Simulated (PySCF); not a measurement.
Species: 2-methoxyethanol, C3H8O2.
Geometry (PBE0-D3(BJ)/def2-SVP, Å), atoms numbered from 1 in this order:
```xyz
13
C3H8O2 angstrom
C      1.937   -0.069    0.179
O      0.598    0.059    0.545
C     -0.307   -0.375   -0.432
C     -1.690   -0.018    0.063
O     -1.798    1.354    0.296
H      2.214   -1.125   -0.010
H      2.553    0.309    1.008
H      2.174    0.513   -0.733
H     -0.110    0.141   -1.394
H     -0.218   -1.467   -0.608
H     -2.438   -0.301   -0.694
H     -1.903   -0.612    0.976
H     -1.011    1.590    0.804
```

The calculation used PySCF, TDDFT CAM-B3LYP/def2-SVPD, vertical, gas phase, core orbitals frozen in the response.

Frontier orbitals with the atoms that hold most of them (Löwdin shares over 4%, at most four atoms; ? is withheld):

```csv
orbital,ε (eV),atoms
HOMO-3,-11.10,"O2 49%, C1 17%, C3 9%, H7 7%"
HOMO-2,-10.89,"O5 43%, C4 21%, C3 11%, H11 9%"
HOMO-1,-9.35,"O5 44%, O2 18%, C4 10%, C3 8%"
HOMO,?,?
LUMO,1.28,?
LUMO+1,1.82,"C4 16%, H11 15%, C1 10%, H10 9%"
LUMO+2,1.97,"O5 26%, O2 21%, H13 14%, H10 6%"
```

Problem. Which atoms hold the HOMO, and with what shares?

Solution. O2 (bonded to 2 C) 42%; O5 (bonded to C and H) 18%; C3 (bonded to C, O and 2 H) 9%; C1 (bonded to O and 3 H) 7%. By element: oxygen 59%, carbon 16% or more.

Problem. Give the leading atoms of the LUMO.

Solution. C1 (bonded to O and 3 H) 27%; C3 (bonded to C, O and 2 H) 13%; H6 (bonded to C) 8%; H8 (bonded to C) 8%. By element: carbon 40% or more, hydrogen 16% or more.

Problem. What is the HOMO energy, and the HOMO–LUMO gap?

Solution. ε(HOMO) = -9.32 eV; the gap is 10.60 eV (0.3894 hartree).

Problem. The HOMO–LUMO gap is 10.60 eV. Where does the response calculation put the lowest singlet, and from which orbitals?

Solution. S1 is at 7.37 eV (f = 0.023), 3.22 eV below the gap, made of HOMO→LUMO (65%), HOMO-1→LUMO (26%). Without the coupling terms of the response equations the lowest excitation would equal the gap.

Next come S2 at 7.50 eV (f 0.0095), HOMO-1→LUMO+2 (32%), HOMO-1→LUMO (30%), HOMO→LUMO+2 (13%); S3 at 8.13 eV (f 0.0024), HOMO→LUMO+2 (32%), HOMO→LUMO+1 (24%), HOMO-1→LUMO+1 (23%); S4 at 8.19 eV (f 0.056), HOMO-1→LUMO+2 (41%), HOMO→LUMO+2 (38%); S5 at 8.31 eV (f 0.0048), HOMO→LUMO+1 (54%), HOMO-1→LUMO+1 (32%).

One conformer stands for the species.

Timing: the TDDFT CAM-B3LYP/def2-SVPD run behind this (13 atoms in its input) took 61 s of wall time on one thread (processor not recorded).
